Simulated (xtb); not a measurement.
C$_{3}$H$_{6}$Cl, charge -1, singlet, at the geometry of the source list. Base run: GFN2-xTB run with xtb.

Input for xtb:
```
$ xtb mol.xyz --gfn 2 --chrg -1 --json

# file mol.xyz
10

C      0.04979000    -0.68414400     0.00000000
C      1.52274800    -0.28696800     0.00000000
C     -0.84283900     0.54112100     0.00000000
H     -0.17910800    -1.29391700     0.87920100
H     -0.17910800    -1.29391700    -0.87920100
Cl    -2.57564900     0.09794300     0.00000000
H      1.77204300     0.30590400    -0.88473000
H      1.77204300     0.30590400     0.88473000
H     -0.66995800     1.15403600     0.88646000
H     -0.66995800     1.15403600    -0.88646000
```

The base run was repeated with changes; each row names its change, and settings that it needs were set with it.

```json
[
 {"change": "base", "ΔE vs base (mEh)": "0.000", "HOMO-LUMO gap (eV)": "1.91", "G_solv (kcal/mol)": "-", "SCF cycles": "15"},
 {"change": "alpb = dmso", "ΔE vs base (mEh)": "___", "HOMO-LUMO gap (eV)": "___", "G_solv (kcal/mol)": "___", "SCF cycles": "13"},
 {"change": "gbsa = thf", "ΔE vs base (mEh)": "-74.465", "HOMO-LUMO gap (eV)": "2.09", "G_solv (kcal/mol)": "-47.68", "SCF cycles": "14"},
 {"change": "file = coord", "ΔE vs base (mEh)": "0.000", "HOMO-LUMO gap (eV)": "1.91", "G_solv (kcal/mol)": "-", "SCF cycles": "15"},
 {"change": "acc = 0.0001", "ΔE vs base (mEh)": "0.000", "HOMO-LUMO gap (eV)": "1.91", "G_solv (kcal/mol)": "-", "SCF cycles": "20"},
 {"change": "etemp = 5000", "ΔE vs base (mEh)": "-5.293", "HOMO-LUMO gap (eV)": "2.28", "G_solv (kcal/mol)": "-", "SCF cycles": "14"}
]
```

Q: Some entries are withheld; supply them.

A: 
- alpb = dmso, ΔE vs base (mEh): -81.640
- alpb = dmso, HOMO-LUMO gap (eV): 2.16
- alpb = dmso, G_solv (kcal/mol): -52.10

ALPB and GBSA are two models with their own fitted parameters for each solvent, which aren't always the measured dielectric constant.
